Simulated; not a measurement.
Born–Oppenheimer molecular dynamics of FH5SSi (8 atoms, charge 0, multiplicity 1). It starts at the highest image of a converged band. Of that band: Neighbouring images differ by up to 1.8 eV, so the band resolves the path poorly. A vibrational analysis at the climbing image gives one clearly imaginary mode, 1161i cm⁻¹: a first-order saddle point.

Computed with RKS B3LYP-D4/def2-SVP.

```json
{"ensemble": "NVE (velocity Verlet)", "time step": "0.5 fs", "steps asked": "200", "starting velocities drawn for": "300 K", "seed": "5487"}
```

Frames 2.5 fs apart, positions in Å.

Velocities at 70 fs (Å/ps):

```
Si 1.55 -0.95 1.04
H 62.47 34.34 83.11
H -2.05 -7.22 -5.99
H 3.60 -4.37 -38.06
F 5.69 -0.87 -12.37
S -8.49 -0.99 1.93
H -7.01 19.23 5.73
H 62.74 32.25 98.06
```

```xyz
8
Properties=species:S:1:pos:R:3 time_fs=70 energy_less_start_eV=-1.578 T=2335
Si -0.494 -0.099 -0.298
H 3.284 2.258 6.590
H 0.470 -0.944 0.539
H -0.231 1.359 -0.340
F -0.329 -0.670 -1.849
S -2.708 -0.137 0.740
H -2.961 -1.451 0.743
H 2.654 1.972 6.777
8
Properties=species:S:1:pos:R:3 time_fs=72.5 energy_less_start_eV=-1.473 T=2200
Si -0.492 -0.102 -0.295
H 3.468 2.356 6.789
H 0.451 -0.948 0.515
H -0.222 1.347 -0.430
F -0.315 -0.672 -1.878
S -2.727 -0.139 0.744
H -2.975 -1.428 0.755
H 2.783 2.041 7.030
8
Properties=species:S:1:pos:R:3 time_fs=75 energy_less_start_eV=-1.384 T=2085
Si -0.492 -0.108 -0.294
H 3.617 2.438 7.001
H 0.417 -0.936 0.485
H -0.212 1.336 -0.501
F -0.303 -0.672 -1.901
S -2.742 -0.138 0.745
H -2.984 -1.468 0.763
H 2.947 2.125 7.271
8
Properties=species:S:1:pos:R:3 time_fs=77.5 energy_less_start_eV=-1.257 T=1923
Si -0.498 -0.114 -0.297
H 3.737 2.507 7.224
H 0.397 -0.932 0.479
H -0.205 1.325 -0.542
F -0.294 -0.671 -1.917
S -2.753 -0.137 0.745
H -2.979 -1.516 0.767
H 3.140 2.223 7.501
8
Properties=species:S:1:pos:R:3 time_fs=80 energy_less_start_eV=-1.305 T=1983
Si -0.507 -0.120 -0.305
H 3.915 2.604 7.421
H 0.403 -0.946 0.505
H -0.201 1.312 -0.548
F -0.286 -0.668 -1.926
S -2.760 -0.137 0.742
H -2.951 -1.514 0.766
H 3.275 2.292 7.758
8
Properties=species:S:1:pos:R:3 time_fs=82.5 energy_less_start_eV=-1.365 T=2060
Si -0.520 -0.128 -0.317
H 4.066 2.687 7.633
H 0.412 -0.963 0.542
H -0.202 1.303 -0.518
F -0.281 -0.664 -1.927
S -2.763 -0.139 0.736
H -2.906 -1.470 0.763
H 3.438 2.376 7.998
8
Properties=species:S:1:pos:R:3 time_fs=85 energy_less_start_eV=-1.407 T=2116
Si -0.536 -0.137 -0.331
H 4.185 2.754 7.862
H 0.397 -0.960 0.564
H -0.206 1.300 -0.459
F -0.279 -0.660 -1.921
S -2.761 -0.140 0.729
H -2.855 -1.450 0.760
H 3.631 2.475 8.222
8
Properties=species:S:1:pos:R:3 time_fs=87.5 energy_less_start_eV=-1.569 T=2322
Si -0.553 -0.147 -0.346
H 4.357 2.849 8.056
H 0.351 -0.937 0.557
H -0.215 1.302 -0.381
F -0.279 -0.655 -1.909
S -2.756 -0.139 0.718
H -2.807 -1.489 0.760
H 3.772 2.547 8.481
8
Properties=species:S:1:pos:R:3 time_fs=90 energy_less_start_eV=-1.603 T=2367
Si -0.573 -0.156 -0.360
H 4.508 2.932 8.267
H 0.289 -0.915 0.534
H -0.231 1.299 -0.296
F -0.281 -0.649 -1.893
S -2.746 -0.138 0.705
H -2.762 -1.534 0.765
H 3.934 2.630 8.723
8
Properties=species:S:1:pos:R:3 time_fs=92.5 energy_less_start_eV=-1.623 T=2394
Si -0.596 -0.163 -0.373
H 4.628 2.999 8.502
H 0.240 -0.922 0.520
H -0.253 1.285 -0.219
F -0.285 -0.644 -1.876
S -2.732 -0.140 0.689
H -2.722 -1.527 0.773
H 4.128 2.730 8.941
8
Properties=species:S:1:pos:R:3 time_fs=95 energy_less_start_eV=-1.724 T=2522
Si -0.623 -0.167 -0.382
H 4.794 3.091 8.695
H 0.215 -0.972 0.525
H -0.280 1.261 -0.162
F -0.290 -0.639 -1.860
S -2.715 -0.143 0.670
H -2.691 -1.478 0.786
H 4.274 2.804 9.200
8
Properties=species:S:1:pos:R:3 time_fs=97.5 energy_less_start_eV=-1.743 T=2548
Si -0.652 -0.169 -0.384
H 4.946 3.175 8.904
H 0.193 -1.044 0.529
H -0.305 1.240 -0.131
F -0.296 -0.636 -1.847
S -2.695 -0.147 0.649
H -2.671 -1.451 0.806
H 4.435 2.887 9.444
```

Of the whole run (100 fs, mean temperature of the second half 2446 K): The conserved energy stayed within 0.2 meV per atom of its start (net change 0.098 meV per atom), so the integration is sound. The kinetic energy rose, since the run started high on the potential surface and went downhill. It ends in pieces (FH3SSi + H2), so much of that is their flight and rotation, not heat. A run of 0.1 ps of so small a system gives no equilibrium averages. The orbitals stay closed-shell, which can raise the energy where a bond breaks towards radicals; this wasn't checked here.

Run time: 7 min on 1 thread of Arm Neoverse V1, with other jobs on the host, peak memory 0.16 GiB.
